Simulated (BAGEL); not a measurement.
# CH5AlCl− (SMILES [AlH3-][CH2]Cl) at HF/6-311+G(d,p) (density fitting with qzvpp-jkfit)

What is the vertical singlet–triplet gap of CH5AlCl− at HF/6-311+G** (density fitting with qzvpp-jkfit)? 

The calculation is run with BAGEL 1.2.2.

## (1) The system as given

CH5AlCl−: 8 atoms, total charge -1, spin state singlet. As SMILES, `[AlH3-][CH2]Cl`. Geometry: a GFN2-xTB relaxation, a rough one for these elements and not checked as a minimum.

Bond lengths: Al1–C2 2.072 Å, C2–Cl3 1.792 Å, Al1–H4 1.606 Å, Al1–H5 1.609 Å, Al1–H6 1.606 Å, C2–H7 1.098 Å, C2–H8 1.098 Å. Some angles: Al1–C2–Cl3 89.3°, Al1–C2–H7 123.2°, Al1–C2–H8 123.3°, Cl3–C2–H7 104.6°, Cl3–C2–H8 104.6°, C2–Al1–H4 107.4°, C2–Al1–H5 104.0°, C2–Al1–H6 107.6°, H7–C2–H8 106.1°, H4–Al1–H5 112.6°.

## (2) The energy at HF/6-311+G(d,p) (density fitting with qzvpp-jkfit)

Input file job.json:

```json
{ "bagel": [

{
  "title": "molecule",
  "basis": "6-311+gss.json",
  "df_basis": "qzvpp-jkfit",
  "angstrom": true,
  "geometry": [
    { "atom": "Al", "xyz": [    0.529040,   -0.743220,   -0.468830 ] },
    { "atom": "C", "xyz": [   -0.552420,    0.890100,    0.205470 ] },
    { "atom": "Cl", "xyz": [   -0.533410,    0.194120,    1.856290 ] },
    { "atom": "H", "xyz": [   -0.360650,   -2.052420,   -0.197210 ] },
    { "atom": "H", "xyz": [    0.735250,   -0.451850,   -2.037860 ] },
    { "atom": "H", "xyz": [    1.917270,   -0.772390,    0.337780 ] },
    { "atom": "H", "xyz": [   -0.118540,    1.892390,    0.322350 ] },
    { "atom": "H", "xyz": [   -1.616540,    1.043260,   -0.017970 ] }
  ]
},
{ "title": "hf", "charge": -1 },
{ "title": "print", "file": "orbitals.molden", "orbitals": true }

]}
```

The basis set 6-311+G** is read from a file made from the Basis Set Exchange's data (not shown).

Started as:

```bash
$ BAGEL_NUM_THREADS=1 BAGEL job.json > job.out
```

Standard output:

```text
* using 1 threads per process

  ===============================================================
  ===============================================================

  *** Geometry ***

  { "atom" : "Al", "xyz" : [      0.999741,     -1.404482,     -0.885960 ] },
  { "atom" : "C", "xyz" : [     -1.043923,      1.682045,      0.388282 ] },
  { "atom" : "Cl", "xyz" : [     -1.007999,      0.366834,      3.507880 ] },
  { "atom" : "H", "xyz" : [     -0.681530,     -3.878512,     -0.372673 ] },
  { "atom" : "H", "xyz" : [      1.389421,     -0.853873,     -3.850997 ] },
  { "atom" : "H", "xyz" : [      3.623115,     -1.459606,      0.638312 ] },
  { "atom" : "H", "xyz" : [     -0.224008,      3.576099,      0.609153 ] },
  { "atom" : "H", "xyz" : [     -3.054818,      1.971476,     -0.033958 ] },

  Number of auxiliary basis functions:      421

  Since a DF basis is specified, we compute 2- and 3-index integrals:
    o Being stored without compression. Storage requirement is 0.042 GB

  Number of basis functions:      112
  Number of electrons      :       41

    * METHOD: MOLECULE                             0.20

  *** RHF ***

  === Nuclear Repulsion ===
   137.3152198111

      * DIIS with orbital gradients will be used.

  === RHF iteration (6-311+gss.json) ===
      0       -742.05975747          0.01648458           0.07
      1       -742.18142982          0.00844260           0.07
      2       -742.21262550          0.00128937           0.07
      3       -742.21399900          0.00029938           0.07
      4       -742.21408634          0.00009093           0.07
      5       -742.21409742          0.00003023           0.07
      6       -742.21409911          0.00000953           0.07
      7       -742.21409929          0.00000292           0.07
      8       -742.21409931          0.00000096           0.07
      9       -742.21409931          0.00000042           0.07
     10       -742.21409931          0.00000013           0.07
     11       -742.21409931          0.00000003           0.07
     12       -742.21409931          0.00000001           0.07
     13       -742.21409931          0.00000000           0.07
    * SCF iteration converged.

    * Permanent dipole moment:
           (    0.970891,    -1.271221,    -1.099291) a.u.

    * METHOD: HF                                   1.14

    * METHOD: PRINT                                0.03

  ===============================================================
```

Run time: 1.5 s. Hardware: 1 thread of Arm Neoverse V1, shared host; peak memory 0.13 GiB.

## (3) The triplet

Input file job.json:

```json
{ "bagel" : [

{
  "title" : "molecule",
  "basis" : "6-311+gss.json",
  "df_basis" : "qzvpp-jkfit",
  "angstrom" : true,
  "geometry" : [
    { "atom" : "Al", "xyz" : [       0.529040,      -0.743220,      -0.468830 ] },
    { "atom" : "C", "xyz" : [      -0.552420,       0.890100,       0.205470 ] },
    { "atom" : "Cl", "xyz" : [      -0.533410,       0.194120,       1.856290 ] },
    { "atom" : "H", "xyz" : [      -0.360650,      -2.052420,      -0.197210 ] },
    { "atom" : "H", "xyz" : [       0.735250,      -0.451850,      -2.037860 ] },
    { "atom" : "H", "xyz" : [       1.917270,      -0.772390,       0.337780 ] },
    { "atom" : "H", "xyz" : [      -0.118540,       1.892390,       0.322350 ] },
    { "atom" : "H", "xyz" : [      -1.616540,       1.043260,      -0.017970 ] }
  ]
},

{
  "title" : "uhf",
  "charge" : -1,
  "nopen" : 2
},

{
  "title" : "print",
  "file" : "orbitals.molden",
  "orbitals" : true
}

]}
```

The basis set 6-311+G** is read from a file made from the Basis Set Exchange's data (not shown).

Started as:

```bash
$ BAGEL_NUM_THREADS=1 BAGEL job.json > job.out
```

Standard output:

```text
* using 1 threads per process

  ===============================================================
  ===============================================================

  *** Geometry ***

  { "atom" : "Al", "xyz" : [      0.999741,     -1.404482,     -0.885960 ] },
  { "atom" : "C", "xyz" : [     -1.043923,      1.682045,      0.388282 ] },
  { "atom" : "Cl", "xyz" : [     -1.007999,      0.366834,      3.507880 ] },
  { "atom" : "H", "xyz" : [     -0.681530,     -3.878512,     -0.372673 ] },
  { "atom" : "H", "xyz" : [      1.389421,     -0.853873,     -3.850997 ] },
  { "atom" : "H", "xyz" : [      3.623115,     -1.459606,      0.638312 ] },
  { "atom" : "H", "xyz" : [     -0.224008,      3.576099,      0.609153 ] },
  { "atom" : "H", "xyz" : [     -3.054818,      1.971476,     -0.033958 ] },

  Number of auxiliary basis functions:      421

  Since a DF basis is specified, we compute 2- and 3-index integrals:
    o Being stored without compression. Storage requirement is 0.042 GB

  Number of basis functions:      112
  Number of electrons      :       41

    * METHOD: MOLECULE                             0.20

  *** Open-shell HF ***

  === Nuclear Repulsion ===
   137.3152198111

      * DIIS with orbital gradients will be used.

  === UHF iteration (6-311+gss.json) ===
      0       -741.63395809          0.04615408           0.14
      1       -741.66250890          0.05211476           0.14
      2       -741.57180974          0.05507592           0.14
      3       -741.99170987          0.01225577           0.14
      4       -742.01822053          0.00281131           0.14
      5       -742.02210437          0.00122275           0.14
      6       -742.02443345          0.00098809           0.14
      7       -742.02682406          0.00085931           0.14
      8       -742.02887739          0.00075678           0.14
      9       -742.03151185          0.00049891           0.14
     10       -742.03291161          0.00025985           0.14
     11       -742.03286645          0.00018461           0.14
     12       -742.03299417          0.00006898           0.14
     13       -742.03303272          0.00004905           0.14
     14       -742.03305287          0.00003196           0.14
     15       -742.03306623          0.00002486           0.14
     16       -742.03307624          0.00001690           0.14
     17       -742.03308302          0.00000950           0.14
     18       -742.03308531          0.00000394           0.14
     19       -742.03308560          0.00000296           0.14
     20       -742.03308575          0.00000213           0.14
     21       -742.03308585          0.00000103           0.14
     22       -742.03308586          0.00000051           0.14
     23       -742.03308586          0.00000037           0.14
     24       -742.03308586          0.00000032           0.14
     25       -742.03308586          0.00000024           0.14
     26       -742.03308586          0.00000017           0.14
     27       -742.03308586          0.00000015           0.14
     28       -742.03308586          0.00000012           0.14
     29       -742.03308586          0.00000007           0.14
     30       -742.03308586          0.00000004           0.14
     31       -742.03308586          0.00000002           0.14
     32       -742.03308586          0.00000002           0.14
     33       -742.03308586          0.00000001           0.14
     34       -742.03308586          0.00000001           0.14
    * SCF iteration converged.

    * S^2 (UHF) is 2.0134

    * Permanent dipole moment:
           (    1.721228,    -1.229250,    -4.418649) a.u.

    * METHOD: UHF                                  5.05

    * METHOD: PRINT                                0.03

  ===============================================================
```

It took 5.7 s on 1 thread of Arm Neoverse V1, shared host; peak memory 0.13 GiB.

## (4) Results

At HF/6-311+G** (density fitting with qzvpp-jkfit):

| quantity | value |
| --- | --- |
| singlet: total energy | -742.21410 Eh |
| singlet: HOMO energy | -4.88 eV |
| singlet: LUMO energy | 4.79 eV |
| singlet: HOMO–LUMO gap (to an unbound level, set by the basis) | 9.67 eV |
| triplet: total energy | -742.03309 Eh |
| triplet: ⟨S²⟩ | 2.013 |
| vertical energy of the triplet above the singlet | 4.926 eV |

What this shows: At this shape the triplet lies 4.93 eV (114 kcal/mol) above the singlet. For an anion a state so high probably lies above electron detachment.
